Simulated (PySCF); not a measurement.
The same groups moved round the core (propene methyl). All species are isolated molecules in the gas phase. One relaxed conformer stands for each flexible species; it need not be the lowest. Strings in code marks are SMILES.

The brightest of the four lowest singlets (TDA) from two functionals at the same geometries (PBE0-D3(BJ)/def2-TZVP), both in PySCF: PBE-D3(BJ)/def2-TZVP and B3LYP-D3(BJ)/def2-TZVP. B3LYP has the VWN-RPA correlation part, as in Gaussian. Excitations are Tamm–Dancoff values on a coarser integration grid. The basis has no diffuse functions, so Rydberg states are missing or too high.

| species | PBE-D3(BJ)/def2-TZVP (eV) |
|---|---|
| `CC(C)=C` | 7.49 |
| `C=CCC` (C–C–C–C torsion 120°) | 6.99 |
| `C/C=C/C` | 7.56 |

Task: What does B3LYP-D3(BJ)/def2-TZVP give for each?

Result: 
- `CC(C)=C`: 7.61
- `C=CCC` (C–C–C–C torsion 120°): 7.79
- `C/C=C/C`: 7.68
Over these rows, drawn at random from the members with no instability flagged (it was tested for open shells, ions and some series alone), PBE minus B3LYP-D3(BJ): mean -0.35 eV, from -0.80 eV to -0.12 eV.
